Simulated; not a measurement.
The input, for the program:

```yaml
crystal:
  periodic: [false, false, false]
  atoms:
    - {symbol: C, position_ang: [0.000000, 0.000000, 0.106241]}
    - {symbol: C, position_ang: [0.000000, 0.000000, -2.744272]}
    - {symbol: H, position_ang: [0.000000, 0.000000, 2.638031]}
basis:
  gaussian: {orbitals: 6-31G}
magnetization: {spin_polarized: false, initial_magnetization: 1}
correlation: {active_space: {window: {electrons: 3, orbitals: 3}, places: [1, 2]}}
```

```sh
$ dft run in.yaml --threads 1 --pin off --events-out ev --progress --plain --max-ram 2393MiB
```

**Question.** One thing in this input was set wrong on purpose, beside settings that are merely unusual. What is the gravest fault, and what does the program do?

**Answer.** Two definitions of the active space. How the run ends: refused.
```
Error: invalid value for `correlation.active_space`: name one of window, places and ras
```

The run behind this (3 atoms in its input) lasted 0.03 s of wall time on one thread of Arm Neoverse V1. The host was shared, so the time is rough. The program was a development build.
